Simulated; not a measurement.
Input:

Input:
```yaml
crystal:
  periodic: [false, false, false]
  atoms:
    - {symbol: K, position_ang: [0.00000000, 0.00000000, 0.00000000]}
basis:
  gaussian:
    orbitals: def2-SVPD
magnetization: {spin_polarized: true, initial_magnetization: 1}
correlation: {method: ccsd_t, electrons: outside_noble_gas}
scf: {lower_state_search: full}
```

Problem. Predict the final energy.

Solution. -599.07753 Eh (CCSD(T)/def2-SVPD). The basis has 27 functions.
